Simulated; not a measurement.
The input, for the program:

```yaml
crystal:
  periodic: [false, false, false]
  atoms:
    - {symbol: Si, position_ang: [0.000000, 0.000000, 0.000000]}
    - {symbol: H, position_ang: [0.000000, 0.000000, 1.682000]}
basis:
  gaussian: {orbitals: aug-cc-pVDZ}
total_charge: -1
magnetization: {spin_polarized: false, initial_magnetization: 2}
correlation: {active_space: {ras: {orbitals: [2, 2, 27], electrons: 7, max_holes: 2, max_particles: 2}, fixed_orbitals: true}}
scf: {lower_state_search: full}
```

```sh
$ dft run in.yaml --threads 1 --pin off --events-out ev --progress --plain --max-ram 2393MiB
```

Task: How does this run end?

Result: Stopped by an error. The input was made wrong on purpose (electron count of the space is wrong), so the run isn't a sound calculation of what was asked.
```
363 factors; integrals over basis functions are off by at most 9.5e-4 eV
mean field evaluation 1: about -7874.6427 eV, gradient 1.1e1 eV
mean field evaluation 2: about -7874.6431 eV, gradient 1.1e1 eV
mean field evaluation 4: about -7876.3173 eV, gradient 1.7e0 eV
mean field evaluation 8: about -7876.3480 eV, gradient 6.3e-4 eV
mean field evaluation 16: about -7866.1317 eV, gradient 1.2e1 eV
mean field evaluation 32: about -7876.2718 eV, gradient 1.9e0 eV
mean field evaluation 64: about -7874.2517 eV, gradient 4.4e-3 eV
mean field -7876.34798373 eV, -289.4504496215 hartree, gradient 2.0e-6 eV, S^2 2.000000; 4 other end points of the search recorded, 0 dependent functions left out
reference -7876.34798373 eV, -289.4504496215 hartree; 9, 7 occupied and 27, 29 virtual orbitals, 363 factors
Error: 7 electrons in 31 orbitals form no window around the highest filled level of the reference
```

Run time: the run behind this (2 atoms in its input) lasted 0.3 s of wall time on one thread of Arm Neoverse V1. The host was shared, so the time is rough. The program was a development build.
